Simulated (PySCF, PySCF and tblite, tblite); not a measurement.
# C3H7N: telling isomers apart by computed NMR, part 3 of 4

PySCF and tblite. Atoms count from 0. The steps go on from the part before.

### 19 Shieldings, isomer D, conformer 1: PBE0/pcSseg-1

Job settings and geometry (Å):

```
{"job": {"xc": "PBE0", "basis": "pcSseg-1", "kind": "nmr", "pop": false}, "charge": 0, "multiplicity": 1}
C      1.381067    -0.005642     0.123901
C     -0.052454     0.421369     0.060674
C     -1.042774    -0.680473    -0.208323
N     -0.322406     1.637081     0.231837
H      1.676494    -0.462962    -0.818637
H      2.012204     0.854956     0.321514
H      1.516454    -0.743232     0.912831
H     -2.060994    -0.296599    -0.240543
H     -0.815132    -1.158814    -1.159602
H     -0.975548    -1.437736     0.571153
H     -1.311486     1.874724     0.179230
```

What it wrote:

```text
coarse grid: 8664 points
cycle   1  E = -172.9660634903  dE =  3.270e-01  |g| = 4.562e-01  |ddm| = 2.769e+00
cycle   2  E = -172.9242720600  dE =  4.179e-02  |g| = 6.459e-01  |ddm| = 1.184e+00
cycle   3  E = -173.0143188240  dE = -9.005e-02  |g| = 1.208e-01  |ddm| = 7.334e-01
cycle   4  E = -173.0176604463  dE = -3.342e-03  |g| = 2.491e-02  |ddm| = 1.022e-01
cycle   5  E = -173.0178047612  dE = -1.443e-04  |g| = 2.825e-03  |ddm| = 2.865e-02
cycle   6  E = -173.0178063306  dE = -1.569e-06  |g| = 9.490e-04  |ddm| = 3.266e-03
final grid: 82224 points
cycle   7  E = -173.0398324549  dE = -2.444e-05  |g| = 7.260e-03  |ddm| = 2.188e-02
cycle   8  E = -173.0398307348  dE =  1.720e-06  |g| = 7.823e-03  |ddm| = 1.424e-02
cycle   9  E = -173.0398458682  dE = -1.513e-05  |g| = 3.052e-04  |ddm| = 7.353e-03
cycle  10  E = -173.0398458746  dE = -6.401e-09  |g| = 2.670e-04  |ddm| = 4.871e-04
cycle  11  E = -173.0398458896  dE = -1.497e-08  |g| = 4.888e-05  |ddm| = 2.455e-04
cycle  12  E = -173.0398458901  dE = -5.160e-10  |g| = 1.482e-05  |ddm| = 4.502e-05
converged SCF energy = -173.0398458901

GIAO shielding tensors (ppm)
atom      isotropic    diamagn.    paramagn.     s11        s22        s33       span
  0 C      157.472     249.359     -91.887    138.076    144.886    189.456     51.380
  1 C        9.426     252.813    -243.387   -102.488     -3.121    133.887    236.376
  2 C      155.335     251.147     -95.811    129.082    146.346    190.577     61.495
  3 N      -85.108     322.025    -407.133   -380.810    -63.914    189.399    570.210
  4 H       29.777      29.968      -0.191     26.746     28.932     33.652      6.906
  5 H       29.550      29.639      -0.089     26.251     27.727     34.674      8.423
  6 H       29.778      29.974      -0.196     26.746     28.936     33.652      6.906
  7 H       30.254      30.991      -0.736     27.187     28.682     34.893      7.706
  8 H       29.610      30.412      -0.802     26.399     28.850     33.580      7.181
  9 H       29.609      30.416      -0.807     26.400     28.848     33.581      7.181
 10 H       21.476      33.306     -11.829     13.303     25.293     25.833     12.530
```

Run time: 4.3 s. Hardware: 1 thread of AMD EPYC 7B13, shared host.

This run: HOMO -7.16 eV, LUMO 0.40 eV; dipole 2.33 D.

### 20 Single-point energy, isomer D, conformer 1: r2SCAN/def2-TZVP

The job, as its differences from that of step 19:

```diff
@@ -1,2 +1,2 @@
-{"job": {"xc": "PBE0", "basis": "pcSseg-1", "kind": "nmr", "pop": false}, "charge": 0, "multiplicity": 1}
+{"job": {"xc": "r2SCAN", "basis": "def2-TZVP", "kind": "sp"}, "charge": 0, "multiplicity": 1}
 C      1.381067    -0.005642     0.123901
```

What it wrote:

```text
coarse grid: 37968 points
cycle   1  E = -173.1561434204  dE =  2.127e-01  |g| = 5.405e-01  |ddm| = 2.337e+00
cycle   2  E = -173.0521566746  dE =  1.040e-01  |g| = 8.540e-01  |ddm| = 3.159e+00
cycle   3  E = -173.2179628071  dE = -1.658e-01  |g| = 2.144e-01  |ddm| = 2.567e+00
cycle   4  E = -173.2288548851  dE = -1.089e-02  |g| = 2.842e-02  |ddm| = 1.778e-01
cycle   5  E = -173.2290347204  dE = -1.798e-04  |g| = 9.339e-03  |ddm| = 3.380e-02
cycle   6  E = -173.2290554055  dE = -2.069e-05  |g| = 2.416e-03  |ddm| = 1.364e-02
cycle   7  E = -173.2290566804  dE = -1.275e-06  |g| = 3.772e-04  |ddm| = 2.274e-03
final grid: 82224 points
cycle   8  E = -173.2305378161  dE = -9.523e-07  |g| = 9.785e-04  |ddm| = 6.581e-03
cycle   9  E = -173.2305370262  dE =  7.899e-07  |g| = 2.107e-03  |ddm| = 4.237e-03
cycle  10  E = -173.2305380014  dE = -9.751e-07  |g| = 2.502e-04  |ddm| = 2.931e-03
cycle  11  E = -173.2305380167  dE = -1.537e-08  |g| = 4.266e-05  |ddm| = 1.973e-04
cycle  12  E = -173.2305380172  dE = -4.462e-10  |g| = 8.782e-06  |ddm| = 9.527e-05
converged SCF energy = -173.2305380172
```

It took 13 s on 1 thread of AMD EPYC 7B13, shared host.

This run: HOMO -5.98 eV, LUMO -0.54 eV; dipole 2.31 D.

### 21 Averages, isomer D: properties at PBE0/pcSseg-1

Job settings and geometry (Å):

```
{"job": {"study": "conf", "smiles": "CC(C)=N", "search": {"seed": 5939, "n_embed": 60, "ff_keep": 14, "window": 2.5, "nmax": 6, "temps": [250, 298.15, 350], "t_ref": 298.15, "order": 0.0005}, "level": {"nmr": {"xc": "PBE0", "basis": "pcSseg-1"}, "sp": {"xc": "r2SCAN", "basis": "def2-TZVP"}}, "kind": "conf"}, "charge": 0, "multiplicity": 1}
C      1.381067    -0.005642     0.123901
C     -0.052454     0.421369     0.060674
C     -1.042774    -0.680473    -0.208323
N     -0.322406     1.637081     0.231837
H      1.676494    -0.462962    -0.818637
H      2.012204     0.854956     0.321514
H      1.516454    -0.743232     0.912831
H     -2.060994    -0.296599    -0.240543
H     -0.815132    -1.158814    -1.159602
H     -0.975548    -1.437736     0.571153
H     -1.311486     1.874724     0.179230
```

What it wrote:

```text
conformer  sym    E(xTB)   E(DFT)   G(298.15 K)  weight  dipole/D
    1     Cs      0.000    0.000    0.000   1.0000    2.313

mean shielding (ppm) by class
class atoms           250 K   298.15 K      350 K
  0 C  0            157.472    157.472    157.472
  1 C  1              9.426      9.426      9.426
  2 C  2            155.335    155.335    155.335
  3 N  3            -85.108    -85.108    -85.108
  4 H  4,5,6         29.702     29.702     29.702
  5 H  7,8,9         29.824     29.824     29.824
  6 H  10            21.476     21.476     21.476
```

The search (ETKDG and KDG, MMFF94s, GFN2-xTB) embedded 60 structures, kept 1 distinct ones after the force field and 1 after xTB; 1 was carried on (window 2.5 kcal/mol at the search's own energies). Energies: r2SCAN/def2-TZVP with D3(BJ).

The conformers at 298 K:

| no. | group | mirror pair | ΔE xTB | ΔE DFT | ΔG | weight (%) | μ (D) | A, B, C (GHz) |
| --- | --- | --- | --- | --- | --- | --- | --- | --- |
| 1 | Cs | no | 0.00 | 0.00 | 0.00 | 100.0 | 2.31 | 9.82, 8.63, 4.87 |

Energies in kcal/mol. ΔG holds xTB vibrations and rotation, symmetry numbers and mirror pairs.

Shifts against references run at the same level (¹³C TMS 186.9, ¹⁵N NH3 267.7, ¹H TMS 31.72 ppm of shielding), by class of atoms, at 298 K:

```
     atoms                    environment  average
        C1                     C=N carbon    177.5
        C2                  methyl carbon     31.6
        C0                  methyl carbon     29.5
       H10  hydrogen on an imine nitrogen    10.24
H4, H5, H6    hydrogen on a methyl carbon     2.01
H7, H8, H9    hydrogen on a methyl carbon     1.89
        N3                 imine nitrogen    352.8
```

Effective distances for nuclear Overhauser effects, ⟨r⁻⁶⟩^(−1/6) as a mean over all pairs of two classes, so longer than the nearest pair where a class holds remote atoms (Å): H7···H10 2.71; H4···H7 3.11; H4···H10 3.73.

### 22 GFN2-xTB relaxation, isomer E, conformer 1

Job settings and geometry (Å):

```
{"job": {"xc": "GFN2-xTB", "basis": "xTB", "kind": "relax"}, "charge": 0, "multiplicity": 1}
C      1.341100     0.294500     0.078200
N      0.167500    -0.449900     0.539300
C     -1.063800     0.297800     0.486300
C     -0.769600    -0.782900    -0.521400
H      1.118000     0.987700    -0.737400
H      2.101800    -0.398900    -0.263300
H      1.751200     0.884000     0.902200
H     -1.034600     1.336500     0.155800
H     -1.788100     0.087100     1.265300
H     -0.531100    -0.514600    -1.527000
H     -1.287100    -1.738700    -0.403900
```

What it wrote:

```text
step      E/eV     max force
  0    -350.41157    1.427
  1    -350.44050    0.290
  2    -350.44520    0.165
  3    -350.44915    0.124
  4    -350.45091    0.155
  5    -350.45384    0.158
  6    -350.45628    0.129
  7    -350.45803    0.145
  8    -350.45924    0.130
  9    -350.46048    0.105
 10    -350.46173    0.095
 11    -350.46276    0.087
 12    -350.46342    0.059
 13    -350.46385    0.050
 14    -350.46415    0.040
 15    -350.46415    0.040
 16    -350.46425    0.024
 17    -350.46438    0.021
 18    -350.46441    0.019
 19    -350.46447    0.019
 20    -350.46451    0.015
 21    -350.46453    0.013
 22    -350.46455    0.013
 23    -350.46457    0.011
 24    -350.46458    0.008
 25    -350.46458    0.004
 26    -350.46459    0.004
 27    -350.46459    0.004
 28    -350.46459    0.006
 29    -350.46459    0.005
 30    -350.46460    0.003
```

Relaxing gained 0.053 eV and moved the atoms by 0.05 Å on average (rms).

### 23 Shieldings, isomer E, conformer 1: PBE0/pcSseg-1

Job settings and geometry (Å):

```
{"job": {"xc": "PBE0", "basis": "pcSseg-1", "kind": "nmr", "pop": false}, "charge": 0, "multiplicity": 1}
C      1.355434     0.298476     0.081410
N      0.174157    -0.411874     0.499826
C     -1.081271     0.292289     0.469148
C     -0.785742    -0.776072    -0.509554
H      1.170473     1.002106    -0.743709
H      2.103255    -0.427539    -0.237907
H      1.748219     0.853059     0.933755
H     -1.096444     1.318613     0.115021
H     -1.747715     0.090892     1.295851
H     -0.596813    -0.486788    -1.538903
H     -1.238128    -1.750491    -0.390904
```

What it wrote:

```text
coarse grid: 8664 points
cycle   1  E = -172.9569987063  dE =  4.838e-01  |g| = 2.655e-01  |ddm| = 2.747e+00
cycle   2  E = -172.9587137678  dE = -1.715e-03  |g| = 2.674e-01  |ddm| = 5.637e-01
cycle   3  E = -172.9762871733  dE = -1.757e-02  |g| = 5.830e-02  |ddm| = 2.897e-01
cycle   4  E = -172.9768585942  dE = -5.714e-04  |g| = 2.075e-02  |ddm| = 4.349e-02
cycle   5  E = -172.9769425924  dE = -8.400e-05  |g| = 4.335e-03  |ddm| = 1.481e-02
cycle   6  E = -172.9769464558  dE = -3.863e-06  |g| = 7.397e-04  |ddm| = 3.912e-03
final grid: 82224 points
cycle   7  E = -172.9995674402  dE = -2.402e-05  |g| = 7.157e-03  |ddm| = 1.903e-02
cycle   8  E = -172.9995642459  dE =  3.194e-06  |g| = 8.093e-03  |ddm| = 1.270e-02
cycle   9  E = -172.9995804984  dE = -1.625e-05  |g| = 7.589e-04  |ddm| = 6.813e-03
cycle  10  E = -172.9995806082  dE = -1.098e-07  |g| = 1.847e-04  |ddm| = 5.758e-04
cycle  11  E = -172.9995806147  dE = -6.494e-09  |g| = 3.205e-05  |ddm| = 1.306e-04
cycle  12  E = -172.9995806149  dE = -1.838e-10  |g| = 1.388e-05  |ddm| = 3.390e-05
converged SCF energy = -172.9995806149

GIAO shielding tensors (ppm)
atom      isotropic    diamagn.    paramagn.     s11        s22        s33       span
  0 C      138.555     246.245    -107.690    102.120    127.465    186.081     83.960
  1 N      248.216     319.628     -71.411    157.123    280.608    306.918    149.794
  2 C      159.036     252.550     -93.513    106.950    170.792    199.367     92.417
  3 C      159.019     252.559     -93.540    106.920    170.778    199.359     92.439
  4 H       30.851      30.545       0.306     27.318     27.878     37.358     10.040
  5 H       28.700      29.427      -0.727     24.426     25.887     35.785     11.359
  6 H       28.700      29.430      -0.730     24.428     25.888     35.786     11.358
  7 H       30.963      31.461      -0.499     25.863     29.038     37.987     12.124
  8 H       30.227      30.325      -0.097     23.932     26.618     40.133     16.201
  9 H       30.964      31.462      -0.498     25.864     29.040     37.987     12.124
 10 H       30.226      30.323      -0.097     23.930     26.617     40.131     16.201
```

Run time: 4.2 s. Hardware: 1 thread of AMD EPYC 7B13, shared host.

Key values: HOMO -6.63 eV, LUMO 1.75 eV; dipole 1.25 D.

### 24 Single-point energy, isomer E, conformer 1: r2SCAN/def2-TZVP

The job, as its differences from that of step 23:

```diff
@@ -1,2 +1,2 @@
-{"job": {"xc": "PBE0", "basis": "pcSseg-1", "kind": "nmr", "pop": false}, "charge": 0, "multiplicity": 1}
+{"job": {"xc": "r2SCAN", "basis": "def2-TZVP", "kind": "sp"}, "charge": 0, "multiplicity": 1}
 C      1.355434     0.298476     0.081410
```

What it wrote:

```text
coarse grid: 37968 points
cycle   1  E = -173.1486763822  dE =  3.348e-01  |g| = 3.555e-01  |ddm| = 2.243e+00
cycle   2  E = -173.1239143396  dE =  2.476e-02  |g| = 4.823e-01  |ddm| = 8.492e-01
cycle   3  E = -173.1832690475  dE = -5.935e-02  |g| = 8.846e-02  |ddm| = 5.345e-01
cycle   4  E = -173.1845966398  dE = -1.328e-03  |g| = 3.704e-02  |ddm| = 7.068e-02
cycle   5  E = -173.1848642204  dE = -2.676e-04  |g| = 6.754e-03  |ddm| = 2.458e-02
cycle   6  E = -173.1848734234  dE = -9.203e-06  |g| = 1.908e-03  |ddm| = 6.285e-03
final grid: 82224 points
cycle   7  E = -173.1863531389  dE = -4.229e-07  |g| = 2.801e-03  |ddm| = 7.617e-03
cycle   8  E = -173.1863500550  dE =  3.084e-06  |g| = 4.601e-03  |ddm| = 4.830e-03
cycle   9  E = -173.1863549672  dE = -4.912e-06  |g| = 5.266e-04  |ddm| = 3.050e-03
cycle  10  E = -173.1863550229  dE = -5.571e-08  |g| = 8.134e-05  |ddm| = 3.550e-04
cycle  11  E = -173.1863550243  dE = -1.431e-09  |g| = 2.133e-05  |ddm| = 9.676e-05
cycle  12  E = -173.1863550244  dE = -1.154e-10  |g| = 4.141e-06  |ddm| = 2.946e-05
converged SCF energy = -173.1863550244
```

Wall time 14 s (1 thread of AMD EPYC 7B13, shared host).

In short: HOMO -5.55 eV, LUMO 1.52 eV; dipole 1.07 D.

### 25 Averages, isomer E: properties at PBE0/pcSseg-1

Job settings and geometry (Å):

```
{"job": {"study": "conf", "smiles": "CN1CC1", "search": {"seed": 5939, "n_embed": 60, "ff_keep": 14, "window": 2.5, "nmax": 6, "temps": [250, 298.15, 350], "t_ref": 298.15, "order": 0.0005}, "level": {"nmr": {"xc": "PBE0", "basis": "pcSseg-1"}, "sp": {"xc": "r2SCAN", "basis": "def2-TZVP"}}, "kind": "conf"}, "charge": 0, "multiplicity": 1}
C      1.355434     0.298476     0.081410
N      0.174157    -0.411874     0.499826
C     -1.081271     0.292289     0.469148
C     -0.785742    -0.776072    -0.509554
H      1.170473     1.002106    -0.743709
H      2.103255    -0.427539    -0.237907
H      1.748219     0.853059     0.933755
H     -1.096444     1.318613     0.115021
H     -1.747715     0.090892     1.295851
H     -0.596813    -0.486788    -1.538903
H     -1.238128    -1.750491    -0.390904
```

What it wrote:

```text
conformer  sym    E(xTB)   E(DFT)   G(298.15 K)  weight  dipole/D
    1     Cs      0.000    0.000    0.000   1.0000    1.070

mean shielding (ppm) by class
class atoms           250 K   298.15 K      350 K
  0 C  0            138.555    138.555    138.555
  1 N  1            248.216    248.216    248.216
  2 C  2,3          159.028    159.028    159.028
  3 H  4,5,6         29.417     29.417     29.417
  4 H  7,8,9         30.595     30.595     30.595
```

The search (ETKDG and KDG, MMFF94s, GFN2-xTB) embedded 60 structures, kept 1 distinct ones after the force field and 1 after xTB; 1 was carried on (window 2.5 kcal/mol at the search's own energies). Energies: r2SCAN/def2-TZVP with D3(BJ).

Conformer by conformer (298 K):

```csv
no.,group,mirror pair,ΔE xTB,ΔE DFT,ΔG,weight (%),μ (D),"A, B, C (GHz)"
1,Cs,no,0.00,0.00,0.00,100.0,1.07,"16.99, 7.25, 6.15"
```

Energies in kcal/mol. ΔG holds xTB vibrations and rotation, symmetry numbers and mirror pairs.

Shifts against references run at the same level (¹³C TMS 186.9, ¹⁵N NH3 267.7, ¹H TMS 31.72 ppm of shielding), by class of atoms, at 298 K:

```
          atoms                              environment  average
             C0                methyl carbon bonded to N     48.4
         C2, C3                    aziridine ring carbon     27.9
     H4, H5, H6  hydrogen on a methyl carbon bonded to N     2.30
H7, H8, H9, H10     hydrogen on an aziridine ring carbon     1.12
             N1                           amine nitrogen     19.5
```

Effective distances for nuclear Overhauser effects, ⟨r⁻⁶⟩^(−1/6) as a mean over all pairs of two classes, so longer than the nearest pair where a class holds remote atoms (Å): H4···H7 3.04.

### 26 Shieldings, isomer C, conformer 1: PBE/IGLO-III

Job settings and geometry (Å):

```
{"job": {"xc": "PBE", "basis": "IGLO-III", "kind": "nmr", "pop": false}, "charge": 0, "multiplicity": 1}
N     -1.293081    -0.855870     0.436792
C     -0.155902    -0.494022    -0.366119
C      0.292453     0.938805    -0.430042
C      1.103643    -0.085064     0.317264
H     -2.143286    -0.664678    -0.082247
H     -1.304889    -0.301882     1.285839
H     -0.074348    -1.093692    -1.269286
H     -0.251871     1.668533     0.157546
H      0.681708     1.319367    -1.366667
H      1.102232    -0.028350     1.399639
H      2.048765    -0.400476    -0.108680
```

What it wrote:

```text
coarse grid: 8664 points
cycle   1  E = -173.0053488905  dE =  3.679e-01  |g| = 5.638e-01  |ddm| = 1.993e+00
cycle   2  E = -172.8544180180  dE =  1.509e-01  |g| = 9.688e-01  |ddm| = 2.287e+00
cycle   3  E = -173.0859388242  dE = -2.315e-01  |g| = 8.002e-02  |ddm| = 1.836e+00
cycle   4  E = -173.0866822491  dE = -7.434e-04  |g| = 5.420e-02  |ddm| = 9.934e-02
cycle   5  E = -173.0873305235  dE = -6.483e-04  |g| = 1.090e-02  |ddm| = 4.524e-02
cycle   6  E = -173.0873558808  dE = -2.536e-05  |g| = 1.978e-03  |ddm| = 1.001e-02
cycle   7  E = -173.0873567367  dE = -8.558e-07  |g| = 6.405e-04  |ddm| = 2.183e-03
final grid: 82224 points
cycle   8  E = -173.0846151050  dE = -1.001e-04  |g| = 1.274e-02  |ddm| = 8.947e-02
cycle   9  E = -173.0845521379  dE =  6.297e-05  |g| = 2.059e-02  |ddm| = 3.010e-02
cycle  10  E = -173.0846510512  dE = -9.891e-05  |g| = 1.583e-03  |ddm| = 2.042e-02
cycle  11  E = -173.0846514571  dE = -4.059e-07  |g| = 7.897e-04  |ddm| = 1.877e-03
cycle  12  E = -173.0846516011  dE = -1.440e-07  |g| = 1.008e-04  |ddm| = 5.788e-04
cycle  13  E = -173.0846516032  dE = -2.126e-09  |g| = 2.580e-05  |ddm| = 1.060e-04
cycle  14  E = -173.0846516034  dE = -1.479e-10  |g| = 7.130e-06  |ddm| = 2.837e-05
converged SCF energy = -173.0846516034

GIAO shielding tensors (ppm)
atom      isotropic    diamagn.    paramagn.     s11        s22        s33       span
  0 N      203.991     313.708    -109.717    160.109    209.107    242.756     82.647
  1 C      149.116     242.061     -92.945    110.513    132.465    204.370     93.857
  2 C      167.233     252.398     -85.165    126.976    165.187    209.536     82.560
  3 C      172.454     250.638     -78.184    142.669    167.587    207.105     64.436
  4 H       30.475      30.063       0.412     23.689     28.274     39.460     15.771
  5 H       32.086      31.405       0.681     25.859     30.866     39.534     13.676
  6 H       29.321      30.221      -0.900     23.178     27.973     36.812     13.634
  7 H       31.917      32.298      -0.382     26.829     29.890     39.031     12.202
  8 H       31.124      31.740      -0.615     25.691     27.259     40.423     14.731
  9 H       31.482      31.606      -0.124     26.585     29.160     38.700     12.115
 10 H       31.076      30.815       0.261     25.718     27.066     40.443     14.725
```

Wall time 19 s (1 thread of AMD EPYC 7B13, shared host).

This run: HOMO -5.08 eV, LUMO 0.12 eV; dipole 1.18 D.

### 27 Shieldings, isomer C, conformer 2: PBE/IGLO-III

Job settings and geometry (Å):

```
{"job": {"xc": "PBE", "basis": "IGLO-III", "kind": "nmr", "pop": false}, "charge": 0, "multiplicity": 1}
N      1.484131    -0.202676    -0.368688
C      0.279033    -0.106435     0.418550
C     -0.737639     0.897029    -0.024145
C     -0.988054    -0.567842    -0.228214
H      1.886325    -1.127013    -0.257143
H      2.156973     0.481132    -0.039615
H      0.395602    -0.275898     1.492037
H     -0.504019     1.490532    -0.899487
H     -1.311493     1.418423     0.732414
H     -0.921073    -0.949823    -1.239475
H     -1.734361    -1.054758     0.387802
```

What it wrote:

```text
coarse grid: 8664 points
cycle   1  E = -173.0079442278  dE =  3.623e-01  |g| = 5.687e-01  |ddm| = 1.974e+00
cycle   2  E = -172.8335442536  dE =  1.744e-01  |g| = 1.022e+00  |ddm| = 2.468e+00
cycle   3  E = -173.0898955677  dE = -2.564e-01  |g| = 7.370e-02  |ddm| = 2.094e+00
cycle   4  E = -173.0904020526  dE = -5.065e-04  |g| = 5.496e-02  |ddm| = 1.181e-01
cycle   5  E = -173.0910664644  dE = -6.644e-04  |g| = 8.690e-03  |ddm| = 5.009e-02
cycle   6  E = -173.0910824257  dE = -1.596e-05  |g| = 1.229e-03  |ddm| = 7.488e-03
cycle   7  E = -173.0910827907  dE = -3.650e-07  |g| = 2.714e-04  |ddm| = 1.695e-03
final grid: 82224 points
cycle   8  E = -173.0883773780  dE = -9.253e-05  |g| = 1.265e-02  |ddm| = 7.009e-02
cycle   9  E = -173.0883105637  dE =  6.681e-05  |g| = 2.076e-02  |ddm| = 2.826e-02
cycle  10  E = -173.0884137175  dE = -1.032e-04  |g| = 1.446e-03  |ddm| = 2.006e-02
cycle  11  E = -173.0884140366  dE = -3.192e-07  |g| = 7.424e-04  |ddm| = 2.271e-03
cycle  12  E = -173.0884141584  dE = -1.218e-07  |g| = 1.015e-04  |ddm| = 6.156e-04
cycle  13  E = -173.0884141606  dE = -2.197e-09  |g| = 1.884e-05  |ddm| = 1.026e-04
cycle  14  E = -173.0884141607  dE = -8.259e-11  |g| = 4.814e-06  |ddm| = 2.312e-05
converged SCF energy = -173.0884141607

GIAO shielding tensors (ppm)
atom      isotropic    diamagn.    paramagn.     s11        s22        s33       span
  0 N      207.862     313.628    -105.766    182.503    195.978    245.105     62.602
  1 C      150.821     243.321     -92.500    118.258    127.028    207.176     88.918
  2 C      171.648     250.546     -78.897    138.720    168.435    207.791     69.071
  3 C      171.565     250.573     -79.008    138.542    168.395    207.758     69.216
  4 H       30.415      29.689       0.726     23.233     28.104     39.907     16.674
  5 H       30.413      29.696       0.716     23.227     28.112     39.899     16.672
  6 H       28.768      30.644      -1.876     21.333     27.965     37.007     15.674
  7 H       31.334      31.008       0.326     26.294     28.567     39.140     12.846
  8 H       31.318      30.992       0.327     25.917     27.225     40.812     14.895
  9 H       31.332      31.008       0.324     26.293     28.567     39.137     12.844
 10 H       31.318      30.989       0.329     25.917     27.227     40.810     14.893
```

Wall time 19 s (1 thread of AMD EPYC 7B13, shared host).

Key values: HOMO -5.52 eV, LUMO 0.08 eV; dipole 1.23 D.

(Part 3 of 4 ends here.)
